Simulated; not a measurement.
## Lattice constants (Å) in related cells

A. Mg (hcp, P6₃/mmc)
B. Ti (hcp, P6₃/mmc)
C. Hf (hcp, P6₃/mmc)
D. Zn (hcp, P6₃/mmc)
E. Cd (hcp, P6₃/mmc)

Computed with an electronic-structure code (plane waves, PAW), the program's default PAW set. Each column's cells are at rest at that level. The structures are the rest points that the relaxations reached, not proven lowest. Distinct lengths of the conventional cell; for sheets those of the run's cell.

```tsv
system	PBE	r2SCAN (own geometry)
A	3.195, 5.198	3.179, 5.165
B	2.939, 4.655	2.936, 4.641
C	3.204, 5.073	3.198, 5.050
D	2.647, 5.022	2.610, 4.894
E	3.029, 5.761	2.967, 5.776
```

With PBE the first length is lowest for D and highest for C. With r2SCAN (own geometry) the first length is lowest for D and highest for C.

The program is a code for electronic structure.
